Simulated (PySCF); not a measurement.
## Magnetisability: `C[C@H](O)C1CC1`, C5H10O

Geometry:
```
atom   x (Å)   y (Å)   z (Å)
  C1   1.951   0.185  -0.021
  C2   0.654  -0.620   0.093
  O3   0.722  -1.814  -0.661
  C4  -0.537   0.228  -0.311
  C5  -1.918  -0.171   0.115
  C6  -1.268   1.034   0.719
  H7   2.798  -0.431   0.269
  H8   1.906   1.056   0.626
  H9   2.099   0.520  -1.047
 H10   0.525  -0.961   1.126
 H11   0.812  -1.583  -1.593
 H12  -0.436   0.665  -1.300
 H13  -2.732  -0.025  -0.579
 H14  -2.018  -1.056   0.725
 H15  -0.931   0.969   1.743
 H16  -1.633   2.012   0.444
```

Computed, not measured: GIAO B3LYP/pcSseg-1 magnetisability, rotational g tensor and spin-rotation constants, non-relativistic, gas phase (PySCF 2.14.0). Geometry: GFN2-xTB.

Problem. What are the magnetisability and the molar susceptibility?

Solution. Isotropic -1166 × 10⁻³⁰ J/T², or -70.2 × 10⁻⁶ cm³/mol; principal values -1246, -1146, -1107 × 10⁻³⁰ J/T², anisotropy 125 × 10⁻³⁰ J/T² (root of half the summed squared differences of the principal values). The susceptibility is in cgs units.

Problem. Split it along the inertial axes a, b, c into diamagnetic and paramagnetic parts about the centre of mass, with the quadrupole moment.

Solution. 
```
axis  χ (10⁻⁶ cm³/mol)  diamagnetic (10⁻⁶ cm³/mol)  paramagnetic (10⁻⁶ cm³/mol)  summed x² of all electrons (Å²)  quadrupole Θ (D Å)
   a             -70.0                      -297.0                        227.1                            113.3               -1.58
   b             -68.8                      -560.8                        491.9                             51.2               -3.26
   c             -71.9                      -697.8                        625.9                             18.9               +4.83
```
Anisotropies 2χaa − χbb − χcc = +0.8 and 2χbb − χaa − χcc = +4.3 × 10⁻⁶ cm³/mol. Θ is traceless in Buckingham's convention.

Problem. And the rotational g tensor?

Solution. 
| axis | rotational constant (GHz) | g | nuclear part | electronic part |
| --- | --- | --- | --- | --- |
| a | 6.0606 | +0.0060 | 0.6525 | -0.6465 |
| b | 2.6240 | +0.0024 | 0.6088 | -0.6064 |
| c | 2.0288 | +0.0003 | 0.5968 | -0.5965 |

Asymmetric top; isotopes 12C, 1H, 16O; no vibrational averaging.

Cost: the PySCF run behind this (16 atoms in its input) took 35 s on one thread of AMD EPYC 7R43, with a peak memory of 0.74 GiB. The host was shared, so the time is rough.
